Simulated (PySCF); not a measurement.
Lewis adducts of Al(Cl)3. Gas-phase values, no solvent. One relaxed conformer stands for each flexible species; it need not be the lowest. Strings in code marks are SMILES.

These are TPSSh-D3(BJ)/def2-TZVP // PBE0-D3(BJ)/def2-SVP run with PySCF values and carry that method's errors. All candidates: neutral, multiplicity 1. Excitations are Tamm–Dancoff values on a coarser integration grid. The basis has no diffuse functions, so Rydberg states are missing or too high.

T1 excitation (TDA): 4.17 eV
S1 excitation (TDA): 4.18 eV
HOMO: -7.50 eV

Task: Name which member has these values.
A. [Al(Cl)3(CH3OH)]
B. [Al(Cl)3(pyridine)]
C. `COC`
D. [Al(Cl)3(N(CH3)3)]

Result: B, [Al(Cl)3(pyridine)]. The others give [Al(Cl)3(N(CH3)3)]: 7.26 eV, 7.42 eV, -7.70 eV; [Al(Cl)3(CH3OH)]: 6.63 eV, 6.70 eV, -7.83 eV; `COC`: 6.97 eV, 7.20 eV, -6.58 eV
